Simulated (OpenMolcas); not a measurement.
# SiN2H5 (SMILES N[SiH]N), step by step, part 3 of 3

OpenMolcas 26.06.

## 5. The excited states at CASSCF(9,8)/ANO-XS-VDZ (DKH2, 3 states averaged) (run 19)

geom.xyz

```xyz
8

N     -1.027000     0.622100    -0.768300
Si     0.527700     0.579900    -0.050700
N      0.789500    -1.052600     0.425100
H     -1.817900     0.144500    -0.364600
H     -1.296600     1.349400    -1.406800
H      0.716400     1.354100     1.225100
H      0.730800    -1.794000    -0.255200
H      1.468900    -1.260500     1.139500
```

step19.inp

```
* H5N2Si CASSCF
>>> EXPORT MOLCAS_PRINT=2

&GATEWAY
  Coord = geom.xyz
  Basis = ANO-XS-VDZ
  Group = NoSym

&SEWARD
  Relativistic = R02E00

&RASSCF
  FileOrb = $CurrDir/step2.RasOrb
  Spin = 2
  Nactel = 9 0 0
  Inactive = 12
  Ras2 = 8
  CIRoot = 3 3 1
  OrbListing = Few

&RASSI
  NrOfJobIphs = 1 all
```

On the command line:

```console
export MOLCAS_MEM=1860
pymolcas step19.inp > step19.log
```

Output:

```text
--- Start Module: gateway ---

                                              &GATEWAY

                       available to each process: 1.9 GB of memory, 1 thread

++    Symmetry information:
      ---------------------

                    Character Table for C1

                             E
                    a        1  x, y, xy, Rz, z, xz, Ry, yz, Rx, I
--

++    Basis set information:
      ----------------------

      Basis set label: N.ANO-XS...3S2P.

      Electronic valence basis set:
      ------------------
      Associated Effective Charge   7.000000 au
      Associated Actual Charge      7.000000 au
      Nuclear Model: Finite nucleus - Gaussian distribution
        Gaussian exponent, Xi/bohr**(-2):  6.28656E+08

      Shell  nPrim  nBasis  Cartesian Spherical Contaminant
         s       8       3        X
         p       4       2        X

      Basis set label: SI.ANO-XS...4S3P.

      Electronic valence basis set:
      ------------------
      Associated Effective Charge  14.000000 au
      Associated Actual Charge     14.000000 au
      Nuclear Model: Finite nucleus - Gaussian distribution
        Gaussian exponent, Xi/bohr**(-2):  4.34677E+08

      Shell  nPrim  nBasis  Cartesian Spherical Contaminant
         s      11       4        X
         p       7       3        X

      Basis set label: N.ANO-XS...3S2P.

      Electronic valence basis set:
      ------------------
      Associated Effective Charge   7.000000 au
      Associated Actual Charge      7.000000 au
      Nuclear Model: Finite nucleus - Gaussian distribution
        Gaussian exponent, Xi/bohr**(-2):  6.28656E+08

      Shell  nPrim  nBasis  Cartesian Spherical Contaminant
         s       8       3        X
         p       4       2        X

      Basis set label: H.ANO-XS...2S.

      Electronic valence basis set:
      ------------------
      Associated Effective Charge   1.000000 au
      Associated Actual Charge      1.000000 au
      Nuclear Model: Finite nucleus - Gaussian distribution
        Gaussian exponent, Xi/bohr**(-2):  2.12482E+09

      Shell  nPrim  nBasis  Cartesian Spherical Contaminant
         s       4       2        X
--

++    Molecular structure info:
      -------------------------

                    ************************************************
                    **** Cartesian Coordinates / bohr, angstrom ****
                    ************************************************

     Center  Label                x              y              z                     x              y              z
        1      N1              -1.940749       1.175599      -1.451877             -1.027000       0.622100      -0.768300
        2      SI2              0.997208       1.095852      -0.095809              0.527700       0.579900      -0.050700
        3      N3               1.491939      -1.989126       0.803323              0.789500      -1.052600       0.425100
[... 4 lines of this table left out ...]
        8      H8               2.775819      -2.382000       2.153343              1.468900      -1.260500       1.139500

                    ***************************************
                    *    InterNuclear Distances / bohr    *
                    ***************************************

               1 N1            2 SI2           3 N3            4 H4            5 H5            6 H6
    1 N1       0.000000
    2 SI2      3.236800        0.000000
    3 N3       5.185050        3.251197        0.000000
    4 H4       1.905345        4.547117        5.623391        0.000000
    5 H5       1.898523        4.535031        6.937451        3.167600        0.000000
    6 H6       5.192076        2.842552        4.794674        6.097978        6.261552        0.000000
    7 H7       5.728917        4.518963        1.904716        6.054684        7.395930        6.573974
    8 H8       6.920991        4.507504        1.904010        7.328483        8.648096        5.143985

               7 H7            8 H8
    7 H7       0.000000
    8 H8       3.147743        0.000000

                    *******************************************
                    *    InterNuclear Distances / angstrom    *
                    *******************************************

               1 N1            2 SI2           3 N3            4 H4            5 H5            6 H6
    1 N1       0.000000
    2 SI2      1.712841        0.000000
    3 N3       2.743810        1.720460        0.000000
    4 H4       1.008265        2.406231        2.975770        0.000000
    5 H5       1.004655        2.399835        3.671141        1.676222        0.000000
    6 H6       2.747528        1.504214        2.537232        3.226911        3.313471        0.000000
    7 H7       3.031612        2.391332        1.007932        3.204001        3.913757        3.478797
    8 H8       3.662431        2.385268        1.007558        3.878066        4.576375        2.722079

               7 H7            8 H8
    7 H7       0.000000
    8 H8       1.665714        0.000000

                    **************************************
                    *    Valence Bond Angles / degree    *
                    **************************************
                          Atom centers                 Phi
                      4 H4       1 N1       5 H5       112.76
                      7 H7       3 N3       8 H8       111.47
--

            Nuclear Potential Energy            111.02871088 au

--- Stop Module: gateway /rc=_RC_ALL_IS_WELL_ ---

--- Start Module: seward ---

                                              &SEWARD

[... 51 lines left out ...]
      Nuclear repulsion energy =  111.02871088
[... 39 lines left out ...]
      weights                                0.333 0.333 0.333
[... 27 lines left out ...]
                                         RASSCF iterations: Energy and convergence statistics
[... 11 lines left out ...]
      Convergence after  7 iterations
[... 7 lines left out ...]
      Note: transformation to natural orbitals
[... 2 lines left out ...]
      printout of CI-coefficients larger than  0.05 for root  1
      energy=    -401.356486
      conf/sym  11111111     Coeff  Weight
[... 4 lines left out ...]
      printout of CI-coefficients larger than  0.05 for root  2
      energy=    -401.178494
      conf/sym  11111111     Coeff  Weight
[... 6 lines left out ...]
      printout of CI-coefficients larger than  0.05 for root  3
      energy=    -401.155009
      conf/sym  11111111     Coeff  Weight
[... 6 lines left out ...]
      Natural orbitals and occupation numbers for root  1
[... 2 lines left out ...]
      Natural orbitals and occupation numbers for root  2
[... 2 lines left out ...]
      Natural orbitals and occupation numbers for root  3
[... 3 lines left out ...]
      *                                                    Final results                                                     *
[... 2 lines left out ...]
++    Final optimization conditions:
[... 3 lines left out ...]
      RASSCF energy for state  3                   -401.15500852
[... 9 lines left out ...]
      Final state energy(ies):
[... 2 lines left out ...]
::    RASSCF root number  1 Total energy:   -401.35648572
::    RASSCF root number  2 Total energy:   -401.17849356
::    RASSCF root number  3 Total energy:   -401.15500852
[... 23 lines left out ...]
      Von Neumann Entropy (Root   1) =  0.73885
[... 30 lines left out ...]
      Dipole Moment (debye):
[... 70 lines left out ...]
      Von Neumann Entropy (Root   2) =  0.76014
[... 30 lines left out ...]
      Dipole Moment (debye):
[... 66 lines left out ...]
      Von Neumann Entropy (Root   3) =  0.80981
[... 30 lines left out ...]
      Dipole Moment (debye):
[... 63 lines left out ...]
--

      Average orbitals are written to the RASORB file
      Natural orbitals for root   1 are written to the RASORB.1 file
      Natural orbitals for root   2 are written to the RASORB.2 file
      Natural orbitals for root   3 are written to the RASORB.3 file
      Spin density orbitals for root   1 are written to the SPDORB.1 file
      Spin density orbitals for root   2 are written to the SPDORB.2 file
      Spin density orbitals for root   3 are written to the SPDORB.3 file

--- Stop Module: rasscf /rc=_RC_ALL_IS_WELL_ ---
           step19.RasOrb.2 step19.RasOrb.3 step19.rasscf.h5 step19.SpdOrb.1 step19.SpdOrb.2 step19.SpdOrb.3 xmldump
--- Module rasscf spent 2 seconds ---

--- Start Module: rassi ---

                                               &RASSI

                       available to each process: 1.9 GB of memory, 1 thread

      ********************************************************************************
      *                             General data section                             *
      ********************************************************************************

   Specific data for JOBIPH file JOBIPH
   -------------------------------------

   Header from SEWARD:

   CASSCF title (first line only):
       (No title given)

  STATE IRREP:                1
  SPIN MULTIPLICITY:          2
  ACTIVE ELECTRONS:           9
  MAX RAS1 HOLES:             0
  MAX RAS3 ELECTRONS:         0
  NR OF CONFIG:            2352

   The following data are common to all the states:
   ------------------------------------------------
   (note: frozen counts as inactive, deleted as secondary)

      Nr of irreps: 1

                 Total     No./Irrep
      Irrep                  1
                             a

      INACTIVE      12      12
      ACTIVE         8       8
      SECONDARY     21      21
      BASIS         41      41

      RAS1           0       0
      RAS2           8       8
      RAS3           0       0

        MATRIX ELEMENTS WILL BE COMPUTED FOR THE FOLLOWING ONE-ELECTRON OPERATORS, UNLESS ZERO BY SYMMETRY.
   (Herm=Hermitian, Anti=Antihermitian, Sing=Singlet operator, Trip=Triplet operator)
     MLTPL  0   1 (HERMSING)     MLTPL  1   1 (HERMSING)     MLTPL  1   2 (HERMSING)
     MLTPL  1   3 (HERMSING)     MLTPL  2   1 (HERMSING)     MLTPL  2   2 (HERMSING)
     MLTPL  2   3 (HERMSING)     MLTPL  2   4 (HERMSING)     MLTPL  2   5 (HERMSING)
     MLTPL  2   6 (HERMSING)     VELOCITY   1 (ANTISING)     VELOCITY   2 (ANTISING)
     VELOCITY   3 (ANTISING)     ANGMOM     1 (ANTISING)     ANGMOM     2 (ANTISING)
     ANGMOM     3 (ANTISING)     MLTPV  2   1 (ANTISING)     MLTPV  2   2 (ANTISING)
     MLTPV  2   3 (ANTISING)     MLTPV  2   4 (ANTISING)     MLTPV  2   5 (ANTISING)
     MLTPV  2   6 (ANTISING)

       EIGENSTATES OF A SPIN-FREE HAMILTONIAN WILL BE COMPUTED BASED ON:

  A Hamiltonian matrix computed by RASSI.

  Nr of states:                    3

   State:        1   2   3
  JobIph:        1   1   1
 Root nr:        1   2   3

  HAMILTONIAN MATRIX FOR THE ORIGINAL STATES:

  Diagonal, with energies
   -401.35648572   -401.17849356   -401.15500852

      OVERLAP MATRIX FOR THE ORIGINAL STATES:

  Diagonal, with elements
      1.00000000      1.00000000      1.00000000

::    RASSI State    1     Total energy:    -401.35648572316524
::    RASSI State    2     Total energy:    -401.17849355714185
::    RASSI State    3     Total energy:    -401.15500852022717

      ****************************************************************************************************
      *                                         Spin-free section                                        *
      *                 Note: index according to input order, order according to energy.                 *
      ****************************************************************************************************

  SPIN-FREE ENERGIES:
  (Shifted by EMIN (a.u.) =       -401.3564857232)

 SF State       Relative EMIN(au)   Rel lowest level(eV)    D:o, cm**(-1)

     1             0.0000000000        0.0000000000              0.0000
     2             0.1779921660        4.8434135784          39064.7650
     3             0.2014772029        5.4824739889          44219.1348

++ Dipole transition strengths (spin-free states):
   -----------------------------------------------
     for osc. strength at least  1.00000000E-05

      From   To        Osc. strength     Einstein coefficients Ax, Ay, Az (sec-1)    Total A (sec-1)
     -----------------------------------------------------------------------------------------------
         1    2       3.00952510E-02  4.96761117E+06  2.47509713E+07  9.15905784E+05  3.06344882E+07
         1    3       9.28098987E-02  1.74038843E+07  7.38888251E+07  2.97551204E+07  1.21047830E+08
         2    3       3.11193603E-02  2.33619142E+05  1.96385236E+05  1.21468347E+05  5.51472725E+05
     -----------------------------------------------------------------------------------------------
--

++ Velocity transition strengths (spin-free states):
   -------------------------------------------------
     for osc. strength at least  1.00000000E-05

      From   To        Osc. strength     Einstein coefficients Ax, Ay, Az (sec-1)    Total A (sec-1)
     -----------------------------------------------------------------------------------------------
         1    2       1.48380664E-02  1.90465924E+06  1.30867818E+07  1.12489224E+05  1.51039302E+07
         1    3       3.96486089E-02  3.47985191E+06  3.59296526E+07  1.23024156E+07  5.17119201E+07
         2    3       3.75978879E-02  5.07376906E+03  1.49173305E+05  5.12033001E+05  6.66280074E+05
     -----------------------------------------------------------------------------------------------
--

++ Length and velocity gauge comparison (spin-free states):
   --------------------------------------------------------

 --------------------------------------------------
 A comparison between the dipole oscillator strengths in
 length and velocity gauge will be performed

     All dipole oscillator differences above the tolerance of   1.00000000E-01  will be printed

 Due to basis set deficiency these oscillator may be problematic

 The tolerance is defined as ABS(1-O_l/O_v)
 O_l : dipole oscillator strength in length gauge
 O_p : dipole oscillator strength in velocity gauge
 --------------------------------------------------

  Problematic transitions have been found

      From   To       Difference (%) Osc. st. (len.) Osc. st. (vel.)
     ---------------------------------------------------------------
         1    2           102.824614  3.00952510E-02  1.48380664E-02
         1    3           134.081097  9.28098987E-02  3.96486089E-02
         2    3            17.231095  3.11193603E-02  3.75978879E-02
     ---------------------------------------------------------------

 Number of problematic transitions =                     3

--

 Electric-dipole - electric-octupole not included
 Electric-dipole - magnetic-quadrupole not included

      ****************************************************************************************************
      *                                    Special properties section                                    *
      ****************************************************************************************************

--- Stop Module: rassi /rc=_RC_ALL_IS_WELL_ ---

.##################.
.# Happy landing! #.
.##################.

    Timing: Wall=3.53 User=2.97 System=0.55
```

Wall time 3.9 s (1 thread of Intel Xeon Platinum 8375C at 2.90GHz (Ice Lake), shared host); peak memory 0.38 GiB.

The roots found:

| excited state | energy (eV) | strength |
| --- | --- | --- |
| 1 | 4.843 | 0.0301 |
| 2 | 5.482 | 0.0928 |

## 6. All runs side by side

| run | level | start basis | task | partner | energy (Eh) | dipole moment (D) of the reference | wall time |
| --- | --- | --- | --- | --- | --- | --- | --- |
| 1 | ROHF/ANO-XS-MB (DKH2) | – | energy | base | -401.084163 | 1.00 | 2.9 s |
| 2 | CASSCF(9,8)/ANO-XS-VDZ (DKH2, 3 states averaged) | ANO-XS-MB | excited | base | -401.356486 | 0.89 | 8.4 s |
| 3 | CASPT2(8,8)/ANO-XS-VDZ (DKH2, ipea shift 0.25 Eh, pt2 variant MS, 3 states averaged) | – | excited | cation | -401.337843 | – | 8.1 s |
| 4 | CASPT2[IPEA 0.1](9,8)/ANO-XS-VDZ (DKH2, ipea shift 0.1 Eh, pt2 variant SS, 5 states averaged) | – | excited | base | -401.581369 | 0.96 | 13 s |
| 5 | MC-PDFT[trevPBE](9,8)/ANO-XS-VDZ (DKH2) | – | energy | rattled | -402.322500 | 2.79 | 6.3 s |
| 6 | PC-NEVPT2(9,8)/ANO-XS-VDZ (DKH2, pt2 variant QD-PC-NEVPT2, 3 states averaged) | – | excited | base | -401.578556 | 0.89 | 8.7 s |
| 7 | MC-PDFT[tOreLYP](9,8)/ANO-XS-VDZ (DKH2, 3 states averaged) | – | excited | base | -402.473617 | – | 5.4 s |
| 8 | CASSCF(9,8)/ANO-XS-VDZ (DKH2, 3 states averaged, root 1) | – | gradient | base | -401.356486 | 0.89 | 4.8 s |
| 9 | CASPT2[IPEA 0](9,8)/ANO-XS-VDZ (DKH2, ipea shift 0 Eh, pt2 variant RMS, real shift 0.2 Eh, 3 states averaged) | – | excited | base | -401.578056 | 0.89 | 8.1 s |
| 10 | MC-PDFT[tPBE](9,8)/ANO-XS-VDZ (DKH2) | – | gradient | base | -402.265589 | 0.86 | 9.6 s |
| 11 | RASSCF(9,10)/ANO-XS-VDZ (DKH2, 3 states averaged) | – | excited | base | timeout | – | 3.3 min |
| 12 | CASSCF(9,8)/ANO-XS-VDZ (DKH2, 3 states averaged, second multiplicity 4, second roots 4) | – | spin-orbit | base | -401.356486 | – | 11 s |
| 13 | CASSCF(9,8)/ANO-XS-VDZ (DKH2, 3 states averaged, root 2) | – | optimise | base | not converged | – | 3.2 min |
| 14 | MC-PDFT[ftLSDA](9,8)/ANO-XS-VDZ (DKH2, 3 states averaged) | – | excited | base | -401.196935 | 0.89 | 4.8 s |
| 15 | CASSCF(9,8)/ANO-XS-VDZ (DKH2, multiplet size 2, 3 states averaged) | – | magnetism | base | -401.356486 | – | 4.2 s |
| 16 | CASSCF(9,8)/ANO-XS-VDZ (DKH2) | – | optimise | base | -401.371238 | 1.16 | 42 s |
| 17 | CASPT2[IPEA 0](9,8)/ANO-XS-VDZ (DKH2, ipea shift 0 Eh, pt2 variant MS, 3 states averaged, sigma1 shift 0.2) | – | excited | base | -401.579589 | 0.89 | 7.5 s |
| 18 | CASPT2(9,8)/ANO-XS-VDZ (DKH2, ipea shift 0.25 Eh, pt2 variant RMS, 3 states averaged) | – | excited | base | -401.576957 | 0.89 | 7.5 s |
| 19 | CASSCF(9,8)/ANO-XS-VDZ (DKH2, 3 states averaged) | – | excited | base | -401.356486 | 0.89 | 3.9 s |

## 7. Outcome

The summary covers parts 1 to 3.

```
                                                                         quantity          value
                  run 19, CASSCF(9,8)/ANO-XS-VDZ: energy of the lowest of 3 roots  -401.35649 Eh
                   run 19, CASSCF(9,8)/ANO-XS-VDZ: dipole moment (CASSCF density)         0.89 D
run 19, CASSCF(9,8)/ANO-XS-VDZ: lowest excitation energy within this active space        4.84 eV
```

In words: In run 1 the basis is minimal, so the values are rough. All runs together took 9.1 min, the longest 3.3 min. 2 of the 19 runs did not end normally.
